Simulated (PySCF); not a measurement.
One of the candidates below gave these computed data.

All candidates are C3H7NS.

| technique | computed result |
| --- | --- |
| Dipole | 4.71 D [CAM-B3LYP/def2-SVPD] |
| Polarisability | 70.8 au [CAM-B3LYP/def2-SVPD] |
| UV, first state | lowest singlet excitation: 3.50 eV (354 nm, f = 0.000) [TDDFT CAM-B3LYP/def2-SVPD] |
| 13C NMR | chemical shifts (computed TMS as zero) by class: 192.9 (1 C), 33.5 (1 C), 32.5 (1 C) ppm [GIAO KT3/pcSseg-2] |
| Rotational structure | rotational constants A, B, C: 5.001, 3.579, 2.143 GHz [PBE0-D3(BJ)/def2-SVP] |
| UV, strongest line | among the 10 lowest singlet transitions: S2 at 5.20 eV (238 nm, f = 0.227) [TDDFT CAM-B3LYP/def2-SVPD] |

Gas-phase values; electronic properties from PySCF, density fitting. Levels stand in brackets. Geometry: PBE0-D3(BJ)/def2-SVP, one conformer, isolated molecule. NMR values are class means; diastereotopic atoms form classes of their own.

Question: Which candidate is it?
A. `C=NCCS`
B. `C/N=C/CS`
C. `CNC(C)=S`

Answer: C. It is `CNC(C)=S`. Numbering: `[CH3:1][NH:2][C:3]([CH3:4])=[S:5]`. Its formula, C3H7NS, gives 1 degree of unsaturation: 0 rings and 1 π bond in the structure found. 3 carbons fall into 3 classes; from least to most shielded: thiocarbonyl carbon [C3] (192.9 ppm), methyl carbon [C4] (33.5 ppm), N-methyl carbon [C1] (32.5 ppm). By its constants the optimised geometry is an asymmetric top.

The others, at the same levels:
- `C=NCCS` fails: its computed lowest singlet excitation is 4.95 eV (250 nm, f = 0.002) (against 3.50 eV), strongest line among the 10 lowest singlet transitions is S10 at 7.95 eV (156 nm, f = 0.087) (against S2 at 5.20 eV) and static isotropic polarisability is 66.7 au (against 70.8 au).
- `C/N=C/CS` fails: its computed lowest singlet excitation is 5.12 eV (242 nm, f = 0.004) (against 3.50 eV), strongest line among the 10 lowest singlet transitions is S7 at 7.57 eV (164 nm, f = 0.218) (against S2 at 5.20 eV) and rotational constant A is 14.197 GHz (against 5.001 GHz).

Each candidate is one conformer, not necessarily the lowest. The conformers computed, where there is a choice (atom-mapped SMILES and torsion angles):
- `[CH3:1][NH:2][C:3]([CH3:4])=[S:5]`: C1–N2–C3–C4 179°
- `[CH2:1]=[N:2][CH2:3][CH2:4][SH:5]`: C1–N2–C3–C4 123°, N2–C3–C4–S5 -67°, H–S5–C4–C3 65°
- `[CH3:1]/[N:2]=[CH:3]/[CH2:4][SH:5]`: N2–C3–C4–S5 115°, H–S5–C4–C3 -63°

Wall time of the runs with 12 atoms in the input: PBE0-D3(BJ)/def2-SVP geometry optimisation (2 runs), 26 to 27 s each; KT3/pcSseg-2 NMR shielding, 50 s; TDDFT CAM-B3LYP/def2-SVPD (3 runs), 52 s to 1.8 min each. They ran on one thread (processor not recorded). The times give a sense of scale, and aren't a controlled comparison.
